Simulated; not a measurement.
**C3H5O: rigid scan of one bond length, by script**

A script is to give a rigid scan of one bond length; the system is C3H5O. SMILES: C[CH]C=O.

Computed with an electronic-structure code through its Python package. Level of theory: r2SCAN/def2-SVP.

### 1 Starting point

Bond lengths: C1–C2 1.523 Å, C2–C3 1.497 Å, C3–O4 1.221 Å, C1–H5 1.111 Å, C1–H6 1.110 Å, C1–H7 1.111 Å, C2–H8 1.111 Å, C3–H9 1.084 Å. Angles: C1–C2–C3 111.5°, C1–C2–H8 110.4°, C3–C2–H8 110.1°, C2–C1–H5 110.1°, C2–C1–H6 109.3°, C2–C1–H7 110.4°, H5–C1–H6 108.6°, H5–C1–H7 109.5°, H6–C1–H7 108.8°, C2–C3–O4 120.6°, C2–C3–H9 119.6°, O4–C3–H9 119.8°.

The script holds or builds the structure itself.

### 2 The script

c3h5o.py

```python
"""Stretching a bond of C3H5O, the rest held rigid."""

import dft
import numpy as np

geometry_ang = [
    ("C", (-1.1204, 0.0776, -0.015)),
    ("C", (0.1797, -0.6398, -0.3538)),
    ("C", (1.3683, 0.2391, -0.119)),
    ("O", (1.6625, 0.5966, 1.0106)),
    ("H", (-1.218, 0.9999, -0.6261)),
    ("H", (-1.977, -0.5905, -0.2416)),
    ("H", (-1.1478, 0.3426, 1.0636)),
    ("H", (0.2724, -1.5742, 0.24)),
    ("H", (1.9804, 0.5488, -0.9588)),
]
mol = dft.Crystal.molecule()
for symbol, xyz in geometry_ang:
    mol = mol.atom(symbol, xyz)

symbols = [site.symbol for site in mol.cartesian_sites]
start = np.array([site.position_ang for site in mol.cartesian_sites])
axis = (start[8] - start[2]) / np.linalg.norm(start[8] - start[2])
moving = [8]
lengths, energies = [0.954, 0.998, 1.041, 1.084, 1.128, 1.171, 1.214, 1.28], []
for length in lengths:
    xyz = start.copy()
    xyz[moving] += (length - np.linalg.norm(start[8] - start[2])) * axis
    point = dft.Crystal.molecule()
    for symbol, place in zip(symbols, xyz):
        point = point.atom(symbol, place.tolist())
    job = point.calculation().basis(gaussian="def2-SVP").functional("r2scan").spin("collinear", total=1)
    r = job.run(threads=1, pin="off").report
    energies.append(r["free_energy_ev"])
    print(f"r = {length:6.3f} A  E = {energies[-1]:.5f} eV  <S^2> = {abs(r['mean_field']['state']['spin_squared']):.3f}")

# quartic fit about the minimum
fit = np.polynomial.Polynomial.fit(lengths, np.array(energies) - min(energies), 4).convert()
roots = [r.real for r in fit.deriv().roots() if abs(r.imag) < 1e-9 and fit.deriv(2)(r.real) > 0]
r_e = min(roots, key=lambda r: abs(r - lengths[int(np.argmin(energies))]))
print(f"minimum of the fit at {r_e:.4f} A, force constant {fit.deriv(2)(r_e):.2f} eV/A^2")
```

### 3 The input behind the calls

The engine receives this input (first run):

```yaml
crystal:
  periodic: [false, false, false]
  atoms:
    - { symbol: C, position_ang: [-1.1204, 0.0776, -0.015] }
    - { symbol: C, position_ang: [0.1797, -0.6398, -0.3538] }
    - { symbol: C, position_ang: [1.3683, 0.2391, -0.119] }
    - { symbol: O, position_ang: [1.6625, 0.5966, 1.0106] }
    - { symbol: H, position_ang: [-1.218, 0.9999, -0.6261] }
    - { symbol: H, position_ang: [-1.977, -0.5905, -0.2416] }
    - { symbol: H, position_ang: [-1.1478, 0.3426, 1.0636] }
    - { symbol: H, position_ang: [0.2724, -1.5742, 0.24] }
    - { symbol: H, position_ang: [1.9068125150450799, 0.5115674496151956, -0.857838114907463] }
basis:
  gaussian:
    orbitals: def2-SVP
hamiltonian:
  xc: r2scan
magnetization:
  spin_polarized: true
  initial_magnetization: 1.0
```

### 4 Launch

Launch:

```
$ python c3h5o.py
```

The program printed:

```text
r =  0.954 A  E = -5229.67448 eV  <S^2> = 0.755
r =  0.998 A  E = -5229.96846 eV  <S^2> = 0.755
r =  1.041 A  E = -5230.14475 eV  <S^2> = 0.755
r =  1.084 A  E = -5230.23515 eV  <S^2> = 0.755
r =  1.128 A  E = -5230.25845 eV  <S^2> = 0.755
r =  1.171 A  E = -5230.22900 eV  <S^2> = 0.755
r =  1.214 A  E = -5230.16008 eV  <S^2> = 0.755
r =  1.280 A  E = -5229.99894 eV  <S^2> = 0.755
minimum of the fit at 1.1228 A, force constant 28.49 eV/A^2
```

Wall time 38 s (1 thread of Arm Neoverse V2, shared host); peak memory 0.24 GiB.

### 5 Inputs of later runs

The engine's inputs for some of the other runs:

Run 4, against run 1:

```diff
@@ -12 +12 @@
-    - { symbol: H, position_ang: [1.9068125150450799, 0.5115674496151956, -0.857838114907463] }
+    - { symbol: H, position_ang: [1.9801947235942, 0.5486961377178953, -0.9585183611736792] }
```

Run 5, against run 1:

```diff
@@ -12 +12 @@
-    - { symbol: H, position_ang: [1.9068125150450799, 0.5115674496151956, -0.857838114907463] }
+    - { symbol: H, position_ang: [2.0050317787954404, 0.5612627706141935, -0.9925947522176292] }
```

Run 8, against run 1:

```diff
@@ -12 +12 @@
-    - { symbol: H, position_ang: [1.9068125150450799, 0.5115674496151956, -0.857838114907463] }
+    - { symbol: H, position_ang: [2.0908325149451805, 0.6046747751650423, -1.1103131940058204] }
```

### 6 What each run gave

The 8 runs, in the order started:

```csv
run,distance (Å),energy from run 5 (eV),<S²>,SCF cycles,CPU time (s)
1,0.95,0.5840,0.75,18,4.5
2,1.00,0.2900,0.75,18,4.5
3,1.04,0.1137,0.75,19,4.7
4,1.08,0.0233,0.76,19,4.7
5,1.13,0.0000,0.76,18,4.5
6,1.17,0.0295,0.76,19,4.7
7,1.21,0.0984,0.76,19,4.8
8,1.28,0.2595,0.76,19,4.7
```

### 7 Outcome

| quantity | value |
| --- | --- |
| bond length at the fit's minimum | 1.1228 Å |
| runs compared | 8 |
| range of energy | 0.584 eV |
| lowest point, distance (Å) | 1.13 |

**Reading.** The lowest point, at 1.13, lies inside the range. The ends stand 0.584 and 0.26 eV above it. The distance scanned is the script's pair 2, 8. Caveats:
- The rest of the molecule is held rigid at a force-field or estimated start geometry, and the basis set is modest; single-reference methods fail as a bond breaks.
